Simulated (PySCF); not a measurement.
Donors bound to B(Cl)3. Isolated molecules, 0 K electronic values unless said otherwise. One relaxed conformer stands for each flexible species; it need not be the lowest. Strings in code marks are SMILES.

The HOMO–LUMO gap from two functionals at the same geometries (B3LYP-D3(BJ)/def2-SVP), both in PySCF: PBE-D3(BJ)/def2-TZVP and B3LYP-D3(BJ)/def2-TZVP. B3LYP has the VWN-RPA correlation part, as in Gaussian. 

| species | PBE-D3(BJ)/def2-TZVP (eV) | B3LYP-D3(BJ)/def2-TZVP (eV) |
|---|---|---|
| adduct with NH3 ([B(Cl)3(NH3)]) | 5.52 | 7.09 |
| adduct with O(CH3)2 ([B(Cl)3(O(CH3)2)]) | 6.20 | 8.10 |
| adduct with pyridine ([B(Cl)3(pyridine)]) | 2.83 | 4.60 |
| adduct with CH3CN ([B(Cl)3(CH3CN)]) | 3.80 | 5.64 |
| free base CH3CN | 7.79 | 9.63 |
| free base CH3OH (`CO`) | 6.37 | 8.32 |

Over these rows, drawn at random from the members with no instability flagged (it was tested for open shells, ions and some series alone), PBE minus B3LYP-D3(BJ): mean -1.81 eV, from -1.96 eV to -1.57 eV.
